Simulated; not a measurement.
A nudged elastic band was laid between two geometries of C2H4OS (8 atoms, charge 0, multiplicity 1).

All numbers below come from RKS revPBE-D4/def2-SVPD.

```yaml
movable_images: 7
climbing_image: yes
spring: 5.0 eV/Å²
optimiser: quadratic models (default)
start_path: through a guess of the saddle point
force_threshold: 0.05 eV/Å
iteration_limit: 60
end_points: relaxed
```

Image 0:

```xyz
8
Properties=species:S:1:pos:R:3
C 0.143 0.970 -0.063
C -0.072 -0.511 -0.201
O -0.062 -1.123 1.004
S -0.298 -1.338 -1.615
H 1.098 1.161 0.466
H -0.663 1.405 0.562
H 0.155 1.458 -1.049
H -0.208 -2.080 0.840
```

Image 8:

```xyz
8
Properties=species:S:1:pos:R:3
C 0.131 0.838 0.076
C 0.443 -0.615 0.381
O 1.310 -0.992 1.143
S -0.579 -1.868 -0.472
H 0.822 1.481 0.648
H -0.915 1.071 0.354
H 0.244 1.036 -1.008
H -1.365 -1.007 -1.177
```

**Question.** What changes between the two ends?

**Answer.** Bonds broken: O3–H8. Bonds formed: S4–H8.

**Question.** Give the energies along the band, and the barrier.

**Answer.** The forces met the threshold. The highest image is number 3 of 0 to 8, 1.02 eV above the first end and 1.14 eV above the last; the last end lies 0.12 eV below the first. The profile has 2 maxima (images 3, 6) with wells between them (image 4): this band takes more than one step, which may be the mechanism or a detour left from its start path. A structure lower than the last end lies on the path between it and the top, so the climb from that side starts below the end, which may itself be a saddle point or a shallow side well. A vibrational analysis at the climbing image gives one clearly imaginary mode, 1517i cm⁻¹: a first-order saddle point. The orbitals stay closed-shell, which can raise the energy where a bond breaks towards radicals; this wasn't checked here.

| image | path coordinate (Å) | energy (eV) | O3–H8 (Å) | S4–H8 (Å) |
| --- | --- | --- | --- | --- |
| 0 | 0.00 | 0.00 | 0.98 | 2.57 |
| 1 | 0.84 | 0.02 | 0.98 | 2.56 |
| 2 | 1.69 | 0.02 | 0.98 | 2.58 |
| 3 | 2.53 | 1.02 | 1.36 | 1.66 |
| 4 | 3.43 | -0.14 | 2.44 | 1.36 |
| 5 | 4.32 | -0.09 | 2.66 | 1.36 |
| 6 | 5.21 | 0.22 | 3.00 | 1.36 |
| 7 | 6.11 | 0.04 | 3.45 | 1.36 |
| 8 | 7.00 | -0.12 | 3.54 | 1.36 |

**Question.** What is the geometry of the highest image?

**Answer.** 
```xyz
8
Properties=species:S:1:pos:R:3
C 0.141 1.020 -0.013
C -0.056 -0.464 0.026
O 0.698 -1.228 0.733
S -1.214 -1.402 -0.834
H 0.624 1.358 0.921
H -0.809 1.554 -0.183
H 0.820 1.259 -0.857
H -0.113 -2.154 0.151
```

The run took 3.6 min on 2 threads of Intel(R) Xeon(R) Platinum 8375C CPU @ 2.90GHz (Ice Lake), on a shared host, peak memory 0.17 GiB.
